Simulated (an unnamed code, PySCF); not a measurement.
**Data sheet of C2H7N (SMILES CCN)**

```json
[
 {"quantity": "highest occupied level", "value": "-8.33 eV", "level": "M06-2X/def2-TZVPD, PySCF", "conditions": "[1]"},
 {"quantity": "highest occupied level", "value": "-5.38 eV", "level": "PBE/def2-TZVPD, PySCF", "conditions": "[1]"},
 {"quantity": "highest occupied level", "value": "-5.66 eV", "level": "r2SCAN/def2-TZVPD, PySCF", "conditions": "[1]"},
 {"quantity": "orbital gap", "value": "8.88 eV", "level": "M06-2X/def2-TZVPD, PySCF", "conditions": "[1]"},
 {"quantity": "orbital gap", "value": "5.12 eV", "level": "PBE/def2-TZVPD, PySCF", "conditions": "[1]"},
 {"quantity": "orbital gap", "value": "6.18 eV", "level": "r2SCAN/def2-TZVPD, PySCF", "conditions": "[1]"},
 {"quantity": "atomisation energy", "value": "879.5 kcal/mol", "level": "CCSD(T)/CBS(cc-pVTZ,cc-pVQZ) + [CCSDT(Q) - CCSD(T)]/cc-pVDZ + core + X2C, the unnamed code", "conditions": "[2]"},
 {"quantity": "atomisation energy De", "value": "878.3 kcal/mol", "level": "RI-MP2/CBS(aug-cc-pVTZ,aug-cc-pVQZ)+[CCSD(T)-MP2]/aug-cc-pVTZ, the unnamed code", "conditions": "[3]"}
]
```

[1] gas phase, geometry B3LYP-D3(BJ)/def2-TZVP. [2] electronic, to ground-state atoms. No spin-orbit coupling. [3] geometry B3LYP-D3(BJ)/def2-TZVP (unnamed code). Frozen core, no spin-orbit coupling.

Levels differ between rows, so values are not all on one footing.
